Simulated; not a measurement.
Input for the program: R-PBE/def2-TZVPPD on C2H6 (SMILES CC). Files ending in .json are basis or fitting sets from the Basis Set Exchange.

Input:
```yaml
crystal:
  periodic: [false, false, false]
  atoms:
    - {symbol: C, position_ang: [-0.39607926, -0.65552063, 3.93208870]}
    - {symbol: C, position_ang: [0.43051175, 0.62683397, 3.90600992]}
    - {symbol: H, position_ang: [0.20083031, -1.50538289, 4.26967905]}
    - {symbol: H, position_ang: [-0.78316541, -0.89724177, 2.94073017]}
    - {symbol: H, position_ang: [-1.24961241, -0.56372390, 4.60697807]}
    - {symbol: H, position_ang: [0.81641944, 0.87108304, 4.89784058]}
    - {symbol: H, position_ang: [-0.16575349, 1.47627360, 3.56628926]}
    - {symbol: H, position_ang: [1.28479603, 0.53489239, 3.23261874]}
basis:
  gaussian:
    orbitals: def2-TZVPPD.json
hamiltonian:
  xc: {name: PBE}
scf: {lower_state_search: off}
```

Problem. What total energy does the run end on?

Solution. -79.7328 hartree.
